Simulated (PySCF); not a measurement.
PySCF input:

```python
from pyscf import gto, scf, dft

mol = gto.M(
    atom='''
    Te    0.00000000    0.00000000    0.00000000
    ''',
    basis='def2-tzvpd',
    ecp='def2-tzvp',
    charge=1,
    spin=3,
    symmetry='D2h',
    verbose=4,
)

mf = dft.UKS(mol, xc='m062x').density_fit(auxbasis='def2-universal-jkfit')
mf.grids.level = 4
mf.conv_tol = 1e-9
mf.max_cycle = 100
mf.max_memory = 1500
mf.kernel()
if not mf.converged:
    mf = mf.newton()
    mf.kernel(mf.make_rdm1())
mf.analyze()
```

Question: Predict the final energy.

Answer: -267.61180 Eh (M06-2X/def2-TZVPD).
